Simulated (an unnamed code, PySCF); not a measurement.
Molecule: C2H5Cl2Si (charge 0, doublet). It need not be the lowest isomer of its formula. 
Geometry from a B3LYP-D3(BJ)/def2-TZVP (unnamed code) optimisation:
```
Si
C 1 1.8263
H 2 1.0833 1 122.23
H 2 1.0840 3 115.49 1 180.00
C 1 1.8525 2 113.67 3 180.00
H 5 1.0902 1 110.54 2 -180.00
H 5 1.0916 6 108.49 1 121.00
H 5 1.0916 6 108.49 7 118.01
Cl 1 2.0700 2 108.79 3 -58.04
Cl 1 2.0700 2 108.79 3 58.04
```
Charge 0, spin multiplicity 2.


Wanted: enthalpy of formation at 298 K (from the atomisation energy, B3LYP-D3(BJ)/def2-TZVP harmonic zero-point and thermal terms from the unnamed code, and the atoms' enthalpies of formation in the G2/97 table, which holds older values for B and Si; no spin-orbit terms, and no core term in the frozen-core levels), in kcal/mol. Cores are frozen in the correlated levels unless marked. Open shells are spin-unrestricted. Spin-orbit coupling is left out. No relativistic terms. The coupled-cluster limit lacks core correlation, which all-electron functionals hold. CBS marks a two-point X^-3 extrapolation of the correlation energy; Hartree-Fock from the larger set. The bracket is a focal-point correction in the basis named.

```
level                            program  enthalpy of formation at 298 K (kcal/mol)
------------------------  --------------  -----------------------------------------
HF/6-31G                         unnamed                                      221.2
PBE-D3(BJ)/def2-TZVPD    unnamed + dftd3                                      -74.9
revPBE-D3(BJ)/def2-TZVPD  unnamed + dftd3                                      -55.1
r2SCAN-D4/def2-TZVPD     unnamed + dftd4                                      -71.4
PBE0/def2-TZVPD                  unnamed                                      -62.5
TPSSh-D3(BJ)/def2-TZVPD    PySCF + dftd3                                      -71.4
HSE06/def2-TZVPD                 unnamed                                      -63.3
```

### Question
Predict the RI-MP2/CBS(cc-pV(T+d)Z,cc-pV(Q+d)Z)+[CCSD(T)-MP2]/cc-pV(T+d)Z result (unnamed code).

### Answer
-63.5 kcal/mol
